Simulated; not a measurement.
Job for the program: R-CCSD(T)/aug-cc-pV(D+d)Z on Si2H6 (SMILES [SiH3][SiH3]) with ghost functions, monomers drawn apart or pushed together. Files ending in .json are basis or fitting sets from the Basis Set Exchange.

Input:
```yaml
crystal:
  periodic: [false, false, false]
  atoms:
    - {symbol: Si, position_ang: [0.81326034, -1.37242700, 6.15396259]}
    - {symbol: Si, position_ang: [0.93029480, 0.96187555, 6.31006682]}
    - {symbol: H, position_ang: [1.10156000, -2.00264659, 7.47135545]}
    - {symbol: H, position_ang: [1.80868049, -1.89961920, 5.19025209]}
    - {symbol: H, position_ang: [-0.54016710, -1.81708123, 5.74341789]}
    - {symbol: H, position_ang: [1.26416678, 1.38590573, 7.69718867]}
    - {symbol: H, position_ang: [-0.36700885, 1.58989912, 5.96163021]}
    - {symbol: H, position_ang: [1.98302241, 1.50882211, 5.42051616]}
basis:
  gaussian:
    orbitals: aug-cc-pV_D+d_Z.json
    ghost_atoms:
      - {symbol: N, position_ang: [-0.41246894, 0.18904168, 0.96084620]}
      - {symbol: H, position_ang: [-0.35981099, -0.69423092, 0.46676276]}
      - {symbol: H, position_ang: [-1.36152978, 0.53396089, 0.87454400]}
      - {symbol: H, position_ang: [0.19811306, 0.84359086, 0.48555377]}
magnetization: {spin_polarized: false}
correlation: {method: ccsd_t, electrons: outside_noble_gas}
scf: {lower_state_search: off}
```

What total energy does the run end on?

-581.6351 hartree (reference determinant -581.3508, T1 diagnostic 0.013).

How many basis functions does it have, and what does it roughly cost on one machine?

168 functions; roughly 23 core-seconds.
